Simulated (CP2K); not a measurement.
# AM1 run of C3H2ClF (SMILES FC1=CC1Cl)

Aim: the vertical electron affinity of C3H2ClF at AM1, from 2 runs. 

The calculation is run with CP2K 2026.2.

4 further runs of the same task are left out: 1 that didn't finish, 3 set aside as unsound or not needed.

## Step 1: The structure to begin with

C3H2ClF has 7 atoms, charge 0, and is taken as a singlet. As SMILES, `FC1=CC1Cl`. The shape is that of a PBE0-D4/def2-TZVP optimisation.

Bond lengths: F1–C2 1.299 Å, C2–C3 1.288 Å, C2–C4 1.439 Å, C3–C4 1.503 Å, C4–Cl5 1.797 Å, C3–H6 1.075 Å, C4–H7 1.086 Å. Some angles: F1–C2–C3 149.0°, F1–C2–C4 144.3°, C3–C2–C4 66.6°, C2–C3–C4 61.5°, C2–C4–C3 51.9°, C2–C4–Cl5 120.4°, C3–C4–Cl5 119.9°, C2–C3–H6 154.3°, C4–C3–H6 144.1°, C2–C4–H7 124.6°.

## Step 2: Energy and forces at AM1

File calc.inp:

```
&GLOBAL
 PROJECT calc
 RUN_TYPE ENERGY_FORCE
 PRINT_LEVEL MEDIUM
&END GLOBAL
&FORCE_EVAL
 METHOD QS
 &DFT
  &QS
   METHOD AM1
   EPS_DEFAULT 1.0E-10
   &SE
    &COULOMB
     CUTOFF [angstrom] 50
     RC_RANGE [angstrom] 0
    &END COULOMB
    &EXCHANGE
     CUTOFF [angstrom] 50
     RC_RANGE [angstrom] 0
    &END EXCHANGE
   &END SE
  &END QS
  &POISSON
   PERIODIC NONE
   POISSON_SOLVER ANALYTIC
  &END POISSON
  &SCF
   SCF_GUESS ATOMIC
   EPS_SCF 1.0E-07
   MAX_SCF 40
   &OT
    MINIMIZER CG
    PRECONDITIONER FULL_ALL
   &END OT
   &OUTER_SCF
    EPS_SCF 1.0E-07
    MAX_SCF 8
   &END OUTER_SCF
  &END SCF
  &PRINT
   &MOMENTS
    PERIODIC F
    REFERENCE COM
    MAX_MOMENT 1
   &END MOMENTS
   &MO_CUBES
    NLUMO 5
    NHOMO -1
    WRITE_CUBE F
   &END MO_CUBES
   &HIRSHFELD OFF
   &END HIRSHFELD
  &END PRINT
 &END DFT
 &SUBSYS
  &CELL
   ABC 10.4 11.2 11.1
   PERIODIC NONE
  &END CELL
  &COORD
   F      0.416000    -2.094500    -0.334400
   C      0.254800    -0.851400     0.006900
   C      0.154700     0.033300     0.937200
   C      0.000700     0.474100    -0.491600
   Cl    -1.623600     0.912000    -1.122900
   H      0.123900     0.365700     1.959300
   H      0.734800     1.092800    -1.000200
  &END COORD
  &TOPOLOGY
   &CENTER_COORDINATES
   &END CENTER_COORDINATES
  &END TOPOLOGY
 &END SUBSYS
 &PRINT
  &FORCES ON
  &END FORCES
 &END PRINT
&END FORCE_EVAL
```

On the command line:

```sh
OMP_NUM_THREADS=1 cp2k.psmp -i calc.inp > calc.out 2>&1
```

Standard output:

```text
CP2K| version string:                                       CP2K version 2026.2
[...]
 GLOBAL| Method name                                                        CP2K
[...]
 GLOBAL| Run type                                                   ENERGY_FORCE
[...]
                             - Atoms:                                          7
[...]
                             - Spherical basis functions:                     22
[...]
 Number of electrons:                                                         28
[...]
     1 OT CG       0.15E+00    0.0     0.39697024       -40.7906527655 -4.08E+01
[...]
     9 OT CG       0.31E+00    0.0     0.00000004       -46.5769755598 -1.07E-12
  *** SCF run converged in     9 steps ***
  Core-core repulsion energy [eV]:                           1893.92494825246195
  Core Hamiltonian energy [eV]:                             -2059.85089620880399
  Two-electron integral energy [eV]:                        -2202.99602575961717
  Electronic energy [eV]:                                   -3161.34890908861280
  Total energy [eV]:                                        -1267.42396083615085
  Atomic reference energy [eV]:                              1268.55570946563921
  Heat of formation [kcal/mol]:                                26.09874547179864
[...]
 SE_DIPOLE| Moment [Debye]         -1.39713054      -0.28602613      -1.20245139
 SE_DIPOLE| Derivative [a.u.]       0.00000000       0.00000000       0.00000000
 *** WARNING in qs_scf_post_se.F:140 :: Printing of MO cube files not ***
 *** implemented for Semi-Empirical method.                           ***
 ENERGY| Total FORCE_EVAL ( QS ) energy [hartree]            -46.576975559836377
 FORCES| Atomic forces [hartree/bohr]
 FORCES|   Atom     x               y               z               |f|
 FORCES|      1  3.50350136E-03 -1.86193826E-02 -6.73667427E-03   2.01081752E-02
 FORCES|      2  6.92924015E-03 -5.88862120E-02 -2.56426338E-02   6.45998839E-02
 FORCES|      3 -8.11186762E-03  4.76878950E-02  4.09082144E-02   6.33515566E-02
 FORCES|      4 -3.39651740E-02  3.12266662E-02 -8.12569773E-03   4.68483157E-02
 FORCES|      5  2.49862867E-02 -6.48726722E-03  9.44061288E-03   2.74868028E-02
 FORCES|      6  9.93651048E-04 -1.33686721E-03 -2.89694410E-03   3.34168243E-03
 FORCES|      7  5.66436238E-03  6.41516789E-03 -6.94687733E-03   1.10226351E-02
 FORCES| Sum     1.04083409E-16  1.66533454E-16  3.33066907E-16
 FORCES| Total atomic force                                       3.86652702E-16
[...]
```

It took 1.6 s on 1 thread of Intel Xeon Platinum 8488C (Sapphire Rapids), shared host; peak memory 0.18 GiB.

## Step 3: The doublet anion

File run.inp:

```
&GLOBAL
    PROJECT_NAME run
    RUN_TYPE ENERGY_FORCE
    PRINT_LEVEL MEDIUM
&END GLOBAL
&FORCE_EVAL
    METHOD QUICKSTEP
    &DFT
        CHARGE -1
        MULTIPLICITY 2
        UKS T
        &QS
            METHOD AM1
            EPS_DEFAULT 1.0E-10
            &SE
                &COULOMB
                    CUTOFF [angstrom] 50
                    RC_RANGE [angstrom] 0
                &END COULOMB
                &EXCHANGE
                    CUTOFF [angstrom] 50
                    RC_RANGE [angstrom] 0
                &END EXCHANGE
            &END SE
        &END QS
        &POISSON
            PERIODIC NONE
            POISSON_SOLVER ANALYTIC
        &END POISSON
        &SCF
            SCF_GUESS ATOMIC
            EPS_SCF 1.0E-07
            MAX_SCF 40
            &OT
                MINIMIZER DIIS
                PRECONDITIONER FULL_ALL
            &END OT
            &OUTER_SCF
                EPS_SCF 1.0E-07
                MAX_SCF 10
            &END OUTER_SCF
        &END SCF
        &PRINT
            &MOMENTS
                PERIODIC F
                REFERENCE COM
                MAX_MOMENT 1
            &END MOMENTS
            &MO_CUBES
                NLUMO 5
                NHOMO -1
                WRITE_CUBE F
            &END MO_CUBES
            &HIRSHFELD OFF
            &END HIRSHFELD
        &END PRINT
    &END DFT
    &SUBSYS
        &CELL
            ABC 10.4 11.2 11.1
            PERIODIC NONE
        &END CELL
        &COORD
            F      0.416000    -2.094500    -0.334400
            C      0.254800    -0.851400     0.006900
            C      0.154700     0.033300     0.937200
            C      0.000700     0.474100    -0.491600
            Cl    -1.623600     0.912000    -1.122900
            H      0.123900     0.365700     1.959300
            H      0.734800     1.092800    -1.000200
        &END COORD
        &TOPOLOGY
            &CENTER_COORDINATES
            &END CENTER_COORDINATES
        &END TOPOLOGY
    &END SUBSYS
    &PRINT
        &FORCES ON
        &END FORCES
    &END PRINT
&END FORCE_EVAL
```

On the command line:

```sh
OMP_NUM_THREADS=1 cp2k.psmp -i run.inp -o run.out
```

Standard output:

```text
CP2K| version string:                                       CP2K version 2026.2
[...]
 GLOBAL| Method name                                                        CP2K
[...]
 GLOBAL| Run type                                                   ENERGY_FORCE
[...]
                             - Atoms:                                          7
[...]
                             - Spherical basis functions:                     22
[...]
 Number of electrons:                                                         15
[...]
     1 OT DIIS     0.15E+00    0.0     0.18454993       -41.1236978169 -4.11E+01
[...]
    19 OT DIIS     0.15E+00    0.0     0.00000009       -46.5881756016 -1.52E-12
  *** SCF run converged in    19 steps ***
  Core-core repulsion energy [eV]:                           1893.92494825246195
  Core Hamiltonian energy [eV]:                             -2104.40522513630958
  Two-electron integral energy [eV]:                        -2114.49690517853469
  Electronic energy [eV]:                                   -3161.65367772557647
  Total energy [eV]:                                        -1267.72872947311475
  Atomic reference energy [eV]:                              1268.55570946563921
  Heat of formation [kcal/mol]:                                19.07061318459398
[...]
 SE_DIPOLE| Moment [Debye]          0.73649414      -0.92650329       1.60179488
 SE_DIPOLE| Derivative [a.u.]       0.00000000       0.00000000       0.00000000
 *** WARNING in qs_scf_post_se.F:140 :: Printing of MO cube files not ***
 *** implemented for Semi-Empirical method.                           ***
 ENERGY| Total FORCE_EVAL ( QS ) energy [hartree]            -46.588175601650100
 FORCES| Atomic forces [hartree/bohr]
 FORCES|   Atom     x               y               z               |f|
 FORCES|      1  2.33425267E-03 -3.96865347E-02 -1.42664403E-02   4.22374370E-02
 FORCES|      2  1.35706414E-02 -6.29601868E-02 -7.31954187E-02   9.74972653E-02
 FORCES|      3 -1.25860768E-02  1.00215263E-01  8.25210036E-02   1.30427084E-01
 FORCES|      4 -2.65783403E-03 -5.06799014E-03  2.76377047E-02   2.82239496E-02
 FORCES|      5  8.60661997E-04  3.51098535E-03 -2.72735431E-03   4.52837926E-03
 FORCES|      6 -1.43522662E-03 -3.05306818E-03 -1.17480216E-02   1.22228112E-02
 FORCES|      7 -8.64185539E-05  7.04153152E-03 -8.22147341E-03   1.08251217E-02
 FORCES| Sum    -1.04083409E-16  1.66533454E-16  4.44089210E-16
 FORCES| Total atomic force                                       4.85573860E-16
[...]
```

It took 1.9 s on 1 thread of Intel Xeon Platinum 8488C (Sapphire Rapids), shared host; peak memory 0.18 GiB.

## Step 4: Outcome

Level: AM1.

| quantity | value |
| --- | --- |
| singlet C3H2ClF: total energy | -46.57698 Eh |
| singlet C3H2ClF: dipole moment | 1.87 D |
| singlet C3H2ClF: heat of formation at this unrelaxed shape | 26.1 kcal/mol |
| singlet C3H2ClF: largest force on an atom | 3.322 eV/Å |
| doublet anion: total energy | -46.58818 Eh |
| doublet anion: heat of formation at this unrelaxed shape | 19.1 kcal/mol |
| doublet anion: largest force on an atom | 6.707 eV/Å |
| vertical electron affinity (to the doublet anion) | 0.305 eV |

At fixed nuclei the extra electron is bound by 0.30 eV (7.0 kcal/mol). The largest force (singlet C3H2ClF) is 3.32 eV/Å: the shape isn't a stationary point for this species at this level. A minimal valence basis can't be trusted even for the sign of an electron affinity.
